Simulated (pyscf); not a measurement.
PySCF, gas phase, ωB97X-D3(BJ)/def2-SVP geometries.

Problem. For the elementary gas-phase step `[Cl][Al][Cl]` [doublet] + `[H][H]` → `[ClH]` + `[AlH][Cl]` [doublet] (doublet surface; Al–Cl, H–H broken, Cl–H, Al–H formed), what barrier and reaction energy does ωB97M-D3(BJ)/def2-TZVP give, measured from the separated reactants?

Solution. ΔE‡ = 144.5 kJ/mol, ΔE = +144.5 kJ/mol. In electronic energy the saddle lies no higher than the separated products, so the barrier given is the height of the separated products, not that of the saddle itself: the step needs nothing beyond its endothermicity. Zero-point energy raises the saddle by 6.5 kJ/mol against the reactants. It is a four-centre exchange, with an imaginary mode of 789i cm⁻¹. On the product side the descent ends in a complex, 31.2 kJ/mol under the separated species and 25.5 kJ/mol under the saddle at ωB97X-D3(BJ)/def2-TZVP. The same reactants have a lower exit, to Cl–AlH–Cl + H• (barrier +97.4 kJ/mol at ωB97M-D3(BJ)/def2-TZVP, against +144.5 kJ/mol here). One saddle was located; it need not be the lowest between these sides.
